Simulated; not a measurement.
## 1T (CdI2-type) ZrS₂

These are r²SCAN (PAW) values and carry that method's errors.

Cell: relaxed at this level.

- interlayer binding energy = 4.5 meV/Å²
- layer repeat distance = 6.097 Å
- gap between the layers = 3.223 Å

Note: the cell comes from a level without a dispersion term, which matters for the spacing of layers, chains or molecules; the cell has widely spaced layers and the level no dispersion term, so their spacing and the moduli can rest on weak binding.

Cost on a shared machine: around 4 core-minutes (rough).
